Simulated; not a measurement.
Start from `C#CCCS` and change one atom or group to get `C#CCCCl`.

PBE0-D4/def2-TZVP geometries, multiplicity 1. Each molecule was computed in one conformer, which needn't be the lowest.

```
                                      property  `C#CCCS`
             LUMO energy (PBE/def2-TZVPP) / eV     -0.50
size of the dipole moment (PBE/def2-TZVPP) / D      1.44
           HOMO–LUMO gap (PBE/def2-TZVPP) / eV      5.10
             HOMO energy (PBE/def2-TZVPP) / eV     -5.60
            HOMO energy (PBE0/def2-TZVPP) / eV     -6.84
       HOMO–LUMO gap (ωB97M-V/def2-TZVPP) / eV     11.31
```

Give the same properties after the change, and the shifts. (An estimate is asked.)

The calculation gave: 
```csv
property,`C#CCCCl`,shift
LUMO energy (PBE/def2-TZVPP) / eV,-0.78,-0.28
size of the dipole moment (PBE/def2-TZVPP) / D,1.23,-0.21
HOMO–LUMO gap (PBE/def2-TZVPP) / eV,6.05,0.95
HOMO energy (PBE/def2-TZVPP) / eV,-6.82,-1.22
HOMO energy (PBE0/def2-TZVPP) / eV,-8.07,-1.23
HOMO–LUMO gap (ωB97M-V/def2-TZVPP) / eV,12.56,1.25
```

With PBE0 the HOMO falls by 1.23 eV and the LUMO falls by 0.19 eV, so the gap widens by about 1.04 eV. PBE moves the HOMO by -1.22 eV and ωB97M-V by -1.25 eV. Dipoles are sizes alone; their direction can turn.

Positive LUMOs are unbound, so they and the gaps depend on the basis.

Wall times of runs on species here (10 to 11 atoms): PBE0-D4/def2-TZVPP single point (2 runs), 2.5 s each; B97M-V/def2-TZVPP single point, 8.5 s; wB97M-V/def2-TZVPP single point (2 runs), 10 s each; PBE0-D4/def2-TZVP relaxation (2 runs), 20 to 28 s each; PBE0-D4/def2-TZVP vibrational analysis, 2.4 min. They ran on 4 threads of Arm Neoverse V1 (where recorded). Some hosts were shared, and the program was a development build.
